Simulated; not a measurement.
Input file:

```yaml
crystal:
  periodic: [false, false, false]
  atoms:
    - {symbol: C, position_ang: [0.000000, 0.000000, 0.039589]}
    - {symbol: C, position_ang: [0.000000, 0.000000, -1.022602]}
    - {symbol: H, position_ang: [0.000000, 0.000000, 0.983014]}
basis:
  gaussian: {orbitals: 6-31G}
magnetization: {spin_polarized: false, initial_magnetization: 1}
correlation: {method: fci, electrons: outside_noble_gas}
```

```sh
$ dft run in.yaml --threads 1 --pin off --events-out ev --progress --plain --max-ram 2393MiB
```

The program prints:

```
441 factors; integrals over basis functions are off by at most 4.7e-8 eV
mean field evaluation 1: about -2067.9293 eV, gradient 1.7e1 eV
mean field evaluation 2: about -2067.9458 eV, gradient 1.7e1 eV
mean field evaluation 4: about -2069.2817 eV, gradient 2.5e0 eV
mean field evaluation 8: about -2069.3074 eV, gradient 5.2e-3 eV
mean field evaluation 16: about -2067.4794 eV, gradient 1.6e-4 eV
mean field -2069.30739552 eV, -76.0456441586 hartree, gradient 5.1e-6 eV, S^2 0.750000; 3 other end points of the search recorded, 0 dependent functions left out
mean field evaluation 32: about -2067.9663 eV, gradient 1.3e1 eV
determinant -2069.30739552 eV, -76.0456441586 hartree, with singles and doubles -2073.71622385 eV, -76.2076656113 hartree
determinant -2067.47939152 eV, -75.9784662505 hartree, with singles and doubles -2071.19110611 eV, -76.1148692457 hartree
2 core orbitals not correlated: weight in the atoms' cores, before any rotation towards them, 1.000 or more for the frozen orbitals, at most 0.000 for the correlated occupied ones
reference -2069.30739552 eV, -76.0456441586 hartree; 5, 4 occupied and 13, 14 virtual orbitals, 441 factors
state -2073.85000456 eV, -76.2125819615 hartree
Total energy: -2073.85000456 eV, -76.2125819615 hartree
```

Natural occupations: 1.9821 1.9764 1.9294 1.9294 0.9984 0.0619 0.0619 0.0183 0.0096 0.0075 0.0075 0.0065 0.0043 0.0024 0.0020 0.0020 0.0004 0.0002.

Ran on 1 thread of Arm Neoverse V1, shared host: 63 s wall, 0.76 GiB peak host memory.
